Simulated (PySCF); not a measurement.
# 3,3,3-trifluoropropene (C3H3F3): NMR shifts and electronic excitations at several levels of theory, part 2 of 2

PySCF 2.14.0. Atoms count from 0. The steps go on from the part before.

## (9) NMR shieldings: PBE0/aug-cc-pVDZ

What the job is given:

```
{"job": {"kind": "nmr", "xc": "PBE0", "basis": "aug-cc-pVDZ", "pop": true}, "charge": 0, "multiplicity": 1}
C      1.347092     0.436747    -0.053011
C      0.370873    -0.463855    -0.008711
C     -1.078130    -0.099373     0.032341
F     -1.276234     1.219865     0.007801
F     -1.731652    -0.626855    -1.008717
F     -1.661393    -0.575371     1.139102
H      2.395032     0.130099    -0.083737
H      1.128523     1.507566    -0.060772
H      0.563956    -1.540496    -0.001432
```

With the program's defaults for keys left out, this is: GIAO PBE0/aug-cc-pVDZ NMR shielding, non-relativistic, gas phase.

What it wrote:

```text
coarse grid: 8376 points
cycle   1  E = -415.1510913634  dE =  9.155e-01  |g| = 8.057e-01  |ddm| = 6.999e+00
cycle   2  E = -415.0424437171  dE =  1.086e-01  |g| = 1.171e+00  |ddm| = 2.839e+00
cycle   3  E = -415.2649455834  dE = -2.225e-01  |g| = 8.165e-02  |ddm| = 1.681e+00
cycle   4  E = -415.2661354458  dE = -1.190e-03  |g| = 4.319e-02  |ddm| = 2.023e-01
cycle   5  E = -415.2665771000  dE = -4.417e-04  |g| = 1.206e-02  |ddm| = 8.044e-02
cycle   6  E = -415.2666121555  dE = -3.506e-05  |g| = 1.874e-03  |ddm| = 2.797e-02
cycle   7  E = -415.2666129724  dE = -8.170e-07  |g| = 4.068e-04  |ddm| = 3.834e-03
final grid: 84552 points
cycle   8  E = -415.2710626372  dE = -2.875e-05  |g| = 6.748e-03  |ddm| = 9.661e-02
cycle   9  E = -415.2710571028  dE =  5.534e-06  |g| = 9.028e-03  |ddm| = 3.018e-02
cycle  10  E = -415.2710723981  dE = -1.530e-05  |g| = 7.129e-04  |ddm| = 1.447e-02
cycle  11  E = -415.2710724994  dE = -1.013e-07  |g| = 2.061e-04  |ddm| = 1.939e-03
cycle  12  E = -415.2710725069  dE = -7.540e-09  |g| = 9.732e-05  |ddm| = 4.628e-04
cycle  13  E = -415.2710725093  dE = -2.334e-09  |g| = 1.936e-05  |ddm| = 1.736e-04
cycle  14  E = -415.2710725093  dE = -7.685e-11  |g| = 6.658e-06  |ddm| = 3.992e-05
converged SCF energy = -415.2710725093

GIAO shielding tensors (ppm)
atom      isotropic    diamagn.    paramagn.     s11        s22        s33       span
  0 C       72.214     226.505    -154.290    -39.474     71.683    184.435    223.910
  1 C       65.701     201.284    -135.583    -42.744     83.235    156.611    199.354
  2 C       72.043     240.808    -168.766     64.394     72.868     78.866     14.472
  3 F      284.096     469.695    -185.599    200.928    302.630    348.730    147.802
  4 F      263.961     469.526    -205.565    185.998    262.550    343.335    157.337
  5 F      263.561     469.531    -205.970    185.111    261.894    343.677    158.566
  6 H       25.488      33.987      -8.499     23.041     25.040     28.382      5.341
  7 H       25.066      34.031      -8.965     21.541     24.241     29.417      7.876
  8 H       25.164      30.612      -5.448     23.727     24.084     27.683      3.956
```

Wall time 20 s (1 thread of Intel Xeon Platinum 8375C at 2.90GHz, shared host); peak memory 0.8 GiB.

In short: δ C1 129.4, C2 123.1, C0 122.9, F3 -76.4, H7 6.33, H8 6.23 ppm (means over like atoms).

## (10) Nuclear shieldings: PBE0/IGLO-III

Settings changed since step 9:

```diff
@@ -1,2 +1,2 @@
-{"job": {"kind": "nmr", "xc": "PBE0", "basis": "aug-cc-pVDZ", "pop": true}, "charge": 0, "multiplicity": 1}
+{"job": {"kind": "nmr", "xc": "PBE0", "basis": "IGLO-III", "pop": true}, "charge": 0, "multiplicity": 1}
 C      1.347092     0.436747    -0.053011
```

Method: GIAO PBE0/IGLO-III NMR shielding, non-relativistic, gas phase.

What it wrote:

```text
coarse grid: 8376 points
cycle   1  E = -415.2640381266  dE =  9.028e-01  |g| = 8.871e-01  |ddm| = 2.090e+00
cycle   2  E = -415.1342695238  dE =  1.298e-01  |g| = 1.319e+00  |ddm| = 7.576e-01
cycle   3  E = -415.3896993214  dE = -2.554e-01  |g| = 8.465e-02  |ddm| = 4.328e-01
cycle   4  E = -415.3906184836  dE = -9.192e-04  |g| = 5.760e-02  |ddm| = 6.538e-02
cycle   5  E = -415.3913794500  dE = -7.610e-04  |g| = 1.357e-02  |ddm| = 2.847e-02
cycle   6  E = -415.3914211244  dE = -4.167e-05  |g| = 2.241e-03  |ddm| = 6.687e-03
cycle   7  E = -415.3914221725  dE = -1.048e-06  |g| = 5.358e-04  |ddm| = 1.136e-03
final grid: 84552 points
cycle   8  E = -415.3994823488  dE = -9.200e-05  |g| = 6.130e-03  |ddm| = 4.557e-02
cycle   9  E = -415.3994789368  dE =  3.412e-06  |g| = 7.744e-03  |ddm| = 5.831e-03
cycle  10  E = -415.3994895965  dE = -1.066e-05  |g| = 8.074e-04  |ddm| = 2.957e-03
cycle  11  E = -415.3994896750  dE = -7.853e-08  |g| = 3.258e-04  |ddm| = 4.336e-04
cycle  12  E = -415.3994896941  dE = -1.903e-08  |g| = 1.014e-04  |ddm| = 1.601e-04
cycle  13  E = -415.3994896963  dE = -2.268e-09  |g| = 2.581e-05  |ddm| = 5.549e-05
cycle  14  E = -415.3994896965  dE = -1.455e-10  |g| = 6.957e-06  |ddm| = 1.338e-05
converged SCF energy = -415.3994896965

GIAO shielding tensors (ppm)
atom      isotropic    diamagn.    paramagn.     s11        s22        s33       span
  0 C       51.535     255.070    -203.535    -70.499     52.569    172.536    243.035
  1 C       44.530     254.810    -210.280    -74.624     65.376    142.839    217.463
  2 C       53.063     249.395    -196.332     46.791     53.052     59.346     12.555
  3 F      269.352     465.013    -195.661    180.420    288.454    339.182    158.763
  4 F      247.900     462.762    -214.862    163.525    246.733    333.441    169.915
  5 F      247.475     462.808    -215.334    162.561    246.037    333.826    171.265
  6 H       25.550      29.515      -3.964     23.164     25.026     28.461      5.298
  7 H       25.149      31.012      -5.863     21.706     24.189     29.552      7.846
  8 H       25.173      30.399      -5.226     23.789     23.999     27.730      3.940
```

Run time: 30 s. Hardware: 1 thread of Intel Xeon Platinum 8375C at 2.90GHz, shared host; peak memory 0.97 GiB.

This run: δ C1 139.2, C0 132.2, C2 130.7, F3 -80.3, H7 6.23, H8 6.20 ppm (means over like atoms).

## (11) Nuclear shieldings: PBE0/pcSseg-0

Settings changed since step 10:

```diff
@@ -1,2 +1,2 @@
-{"job": {"kind": "nmr", "xc": "PBE0", "basis": "IGLO-III", "pop": true}, "charge": 0, "multiplicity": 1}
+{"job": {"kind": "nmr", "xc": "PBE0", "basis": "pcSseg-0", "pop": true}, "charge": 0, "multiplicity": 1}
 C      1.347092     0.436747    -0.053011
```

Level: GIAO PBE0/pcSseg-0 NMR shielding, non-relativistic, gas phase.

What it wrote:

```text
coarse grid: 8376 points
cycle   1  E = -414.2063331146  dE =  8.908e-01  |g| = 8.051e-01  |ddm| = 3.032e+00
cycle   2  E = -414.0954435055  dE =  1.109e-01  |g| = 1.196e+00  |ddm| = 1.617e+00
cycle   3  E = -414.3393028460  dE = -2.439e-01  |g| = 6.574e-02  |ddm| = 8.941e-01
cycle   4  E = -414.3399836007  dE = -6.808e-04  |g| = 4.024e-02  |ddm| = 9.588e-02
cycle   5  E = -414.3403772058  dE = -3.936e-04  |g| = 9.347e-03  |ddm| = 4.233e-02
cycle   6  E = -414.3403983036  dE = -2.110e-05  |g| = 5.775e-04  |ddm| = 9.676e-03
cycle   7  E = -414.3403983592  dE = -5.570e-08  |g| = 3.501e-04  |ddm| = 7.221e-04
final grid: 84552 points
cycle   8  E = -414.2601058742  dE = -1.327e-05  |g| = 3.537e-03  |ddm| = 1.730e-02
cycle   9  E = -414.2601068884  dE = -1.014e-06  |g| = 2.742e-03  |ddm| = 5.531e-03
cycle  10  E = -414.2601084508  dE = -1.562e-06  |g| = 4.713e-04  |ddm| = 2.520e-03
cycle  11  E = -414.2601084908  dE = -4.002e-08  |g| = 9.192e-05  |ddm| = 4.589e-04
cycle  12  E = -414.2601084923  dE = -1.567e-09  |g| = 4.120e-05  |ddm| = 1.233e-04
cycle  13  E = -414.2601084927  dE = -3.781e-10  |g| = 1.152e-05  |ddm| = 4.168e-05
converged SCF energy = -414.2601084927

GIAO shielding tensors (ppm)
atom      isotropic    diamagn.    paramagn.     s11        s22        s33       span
  0 C       53.682     256.284    -202.602    -71.073     50.269    181.850    252.923
  1 C       52.088     261.779    -209.692    -66.082     71.381    150.964    217.046
  2 C       48.638     243.057    -194.419     38.973     51.345     55.596     16.623
  3 F      285.471     477.423    -191.952    196.280    305.533    354.599    158.320
  4 F      258.359     474.330    -215.972    174.883    275.341    324.852    149.969
  5 F      258.144     474.291    -216.147    174.194    274.907    325.330    151.136
  6 H       26.495      28.464      -1.969     23.892     26.401     29.190      5.298
  7 H       26.151      29.516      -3.365     22.817     25.232     30.403      7.586
  8 H       26.473      29.031      -2.558     25.121     26.126     28.171      3.050
```

Wall time 6 s (1 thread of Intel Xeon Platinum 8375C at 2.90GHz, shared host); peak memory 0.48 GiB.

In short: δ C2 144.9, C1 141.4, C0 139.8, F3 -89.0, H7 6.68, H8 6.36 ppm (means over like atoms).

## (12) TDDFT and polarisability: HF/def2-SVPD

Settings changed since step 11:

```diff
@@ -1,2 +1,2 @@
-{"job": {"kind": "nmr", "xc": "PBE0", "basis": "pcSseg-0", "pop": true}, "charge": 0, "multiplicity": 1}
+{"job": {"kind": "uv", "xc": "HF", "basis": "def2-SVPD", "ip": true}, "charge": 0, "multiplicity": 1}
 C      1.347092     0.436747    -0.053011
```

With the program's defaults for keys left out, this is: TDDFT HF/def2-SVPD, vertical, gas phase, core orbitals frozen in the response.

What it wrote:

```text
final grid: 84552 points
cycle   1  E = -413.1789973142  dE =  1.124e+00  |g| = 8.956e-01  |ddm| = 3.512e+00
cycle   2  E = -413.3052067390  dE = -1.262e-01  |g| = 5.155e-01  |ddm| = 1.479e+00
cycle   3  E = -413.3498137483  dE = -4.461e-02  |g| = 7.080e-02  |ddm| = 5.951e-01
cycle   4  E = -413.3513363751  dE = -1.523e-03  |g| = 2.097e-02  |ddm| = 1.313e-01
cycle   5  E = -413.3514739349  dE = -1.376e-04  |g| = 4.126e-03  |ddm| = 4.093e-02
cycle   6  E = -413.3514813720  dE = -7.437e-06  |g| = 1.692e-03  |ddm| = 1.244e-02
cycle   7  E = -413.3514823849  dE = -1.013e-06  |g| = 3.877e-04  |ddm| = 3.775e-03
cycle   8  E = -413.3514824532  dE = -6.828e-08  |g| = 1.039e-04  |ddm| = 8.735e-04
cycle   9  E = -413.3514824578  dE = -4.571e-09  |g| = 3.329e-05  |ddm| = 2.631e-04
cycle  10  E = -413.3514824582  dE = -3.737e-10  |g| = 1.105e-05  |ddm| = 8.335e-05
converged SCF energy = -413.3514824582

Static polarisability (au): isotropic 37.840, principal 30.740 34.470 48.310

Singlet excitations
state   eV       nm        f      main configurations
  1   7.7834    159.3   0.46165   H->L+1 0.94
  2   8.7043    142.4   0.07059   H->L 0.74, H->L+3 0.18
  3   9.3908    132.0   0.00411   H-1->L+1 0.66
  4   9.5909    129.3   0.00424   H->L+2 0.36, H->L+3 0.24, H-1->L+1 0.20
  5  10.2757    120.7   0.00510   H-2->L+1 0.60, H-3->L+1 0.10
  6  10.4772    118.3   0.03245   H->L+2 0.39, H->L+3 0.20, H->L+6 0.16
  7  11.1553    111.1   0.02488   H->L+5 0.39, H->L+9 0.38
  8  11.6584    106.3   0.04319   H->L+4 0.47, H->L+7 0.17, H->L+10 0.15
  9  11.6619    106.3   0.09526   H->L+7 0.40, H->L+4 0.20, H->L+12 0.08
 10  11.9237    104.0   0.00005   H->L+6 0.49, H->L+3 0.13, H->L+11 0.12

Triplet excitations (Tamm-Dancoff, eV): 3.6823 8.4049 8.7076 9.3069
Vertical ionisation energy (delta-SCF) = 9.9461 eV
```

Run time: 9.6 s. Hardware: 1 thread of Intel Xeon Platinum 8375C at 2.90GHz, shared host; peak memory 0.65 GiB.

The orbitals next to the gap, with their largest atomic shares:

| orbital | eV | atoms |
| --- | --- | --- |
| HOMO−3 | -17.57 | F3 31 %, C0 23 %, C1 17 % |
| HOMO−2 | -16.62 | C0 27 %, C1 25 %, H7 11 % |
| HOMO−1 | -14.80 | C0 23 %, C1 22 %, C2 11 % |
| HOMO | -11.41 | C1 43 %, C0 38 %, C2 4 % |
| LUMO | 2.62 | C0 40 %, H6 14 %, C1 12 % |
| LUMO+1 | 2.98 | C0 34 %, C1 30 %, H6 9 % |
| LUMO+2 | 3.22 | H8 15 %, F4 14 %, F5 13 % |

With each of the 10 states as a Gaussian band of 0.4 eV half-width at 1/e, the curve within the window shown has maxima at 159 nm (ε 19,000), 143 nm (ε 3,000), 118 nm (ε 1,500), 106 nm (ε 5,800) L/(mol cm). Beyond the last state computed it falls off for lack of states. The curve at chosen wavelengths:

```json
{"nm": "101", "ε (L/mol/cm)": "776"}
{"nm": "104", "ε (L/mol/cm)": "4278"}
{"nm": "107", "ε (L/mol/cm)": "5524"}
{"nm": "110", "ε (L/mol/cm)": "2748"}
{"nm": "112", "ε (L/mol/cm)": "1572"}
{"nm": "115", "ε (L/mol/cm)": "1277"}
{"nm": "118", "ε (L/mol/cm)": "1532"}
{"nm": "121", "ε (L/mol/cm)": "1065"}
{"nm": "124", "ε (L/mol/cm)": "460"}
{"nm": "127", "ε (L/mol/cm)": "309"}
{"nm": "129", "ε (L/mol/cm)": "347"}
{"nm": "132", "ε (L/mol/cm)": "482"}
{"nm": "135", "ε (L/mol/cm)": "974"}
{"nm": "138", "ε (L/mol/cm)": "1989"}
{"nm": "141", "ε (L/mol/cm)": "2851"}
{"nm": "144", "ε (L/mol/cm)": "2955"}
{"nm": "146", "ε (L/mol/cm)": "3018"}
{"nm": "149", "ε (L/mol/cm)": "4605"}
{"nm": "152", "ε (L/mol/cm)": "9048"}
{"nm": "155", "ε (L/mol/cm)": "14897"}
{"nm": "158", "ε (L/mol/cm)": "18506"}
{"nm": "161", "ε (L/mol/cm)": "17497"}
{"nm": "163", "ε (L/mol/cm)": "14668"}
{"nm": "166", "ε (L/mol/cm)": "9318"}
{"nm": "169", "ε (L/mol/cm)": "4821"}
{"nm": "172", "ε (L/mol/cm)": "2076"}
```

Ground-state properties from the same run:

| property | computed |
| --- | --- |
| dipole moment (D) | 2.72 |
| polarisability (Å³) | 5.61 |
| HOMO–LUMO gap (eV) | 14.04 |
| −ε(HOMO) (eV) | 11.41 |

## (13) Side by side: NMR shifts

Shifts (ppm), means over like atoms, with basis size and wall time:

| run | C1 | C2 | C0 | H7 | H8 | H6 | F3 | functions | time |
| --- | --- | --- | --- | --- | --- | --- | --- | --- | --- |
| PBE0/6-31G* | 124.1 | 120.2 | 119.1 | 5.94 | 5.84 | 5.58 | -84.1 | 90 | 11 s |
| PBE0/6-311+G(2d,p) | 134.4 | 126.2 | 127.9 | 6.21 | 6.17 | 5.82 | -82.2 | 180 | 20 s |
| PBE0/def2-SVP | 128.3 | 124.2 | 123.1 | 6.07 | 5.80 | 5.66 | -68.5 | 99 | 8.2 s |
| PBE0/def2-TZVP | 135.8 | 129.6 | 129.1 | 6.19 | 6.17 | 5.81 | -79.4 | 204 | 31 s |
| PBE0/cc-pVDZ | 130.0 | 123.3 | 123.3 | 6.08 | 5.77 | 5.67 | -80.5 | 99 | 10 s |
| PBE0/cc-pVTZ | 134.3 | 128.5 | 128.1 | 6.18 | 6.12 | 5.81 | -79.6 | 222 | 27 s |
| PBE0/aug-cc-pVDZ | 129.4 | 123.1 | 122.9 | 6.33 | 6.23 | 5.91 | -76.4 | 165 | 20 s |
| PBE0/IGLO-III | 139.2 | 130.7 | 132.2 | 6.23 | 6.20 | 5.82 | -80.3 | 240 | 30 s |
| PBE0/pcSseg-0 | 141.4 | 144.9 | 139.8 | 6.68 | 6.36 | 6.34 | -89.0 | 60 | 6 s |

## (14) What came out

What follows sums up all 2 parts.

| quantity | value |
| --- | --- |
| point group | Cs |
| rotational constants (main isotopes) | 5.48, 2.96, 2.88 GHz |
| ¹³C shifts against TMS (PBE0/6-31G*) | 124.1, 120.2, 119.1 ppm |
| ¹H shifts against TMS (PBE0/6-31G*) | 5.94, 5.84, 5.58 ppm |
| ¹⁹F shifts against CFCl3 (PBE0/6-31G*, means over atoms taken as alike) | -84.1 ppm |
| lowest singlet (HF/def2-SVPD) | 7.78 eV (159 nm), f = 0.462 |
| lowest triplet | 3.68 eV |
| vertical ionisation energy (ΔSCF) | 9.95 eV |
| range of the shift of C2 | 120.2 to 144.9 ppm |

What this shows: Single values in the summary come from the first sound run of each kind (PBE0/6-31G*; HF/def2-SVPD), which need not be the best level. The start of the PBE0/def2-SVP relaxation was shaken at random by about 0.01 Å, so part of the energy gained, and of the first lengths quoted, undoes that. Relaxing lowered the energy by 0.054 eV in 9 steps; the close pair that moved most is C0–H6, from 1.058 to 1.092 Å. The lowest singlet, at 7.78 eV, is HOMO→LUMO+1 0.94 and is bright. The lowest triplet lies 4.10 eV below the lowest singlet (triplets in Tamm-Dancoff, singlets in full TDDFT). At HF/def2-SVPD, the highest states lie near or above the ionisation energy, where they hang on the basis. The orbital energy would give 11.41 eV for ionisation, ΔSCF gives 9.95 eV. Across the 9 runs the shift of C2 moves most, between 120.2 (PBE0/6-31G*) and 144.9 ppm (PBE0/pcSseg-0).
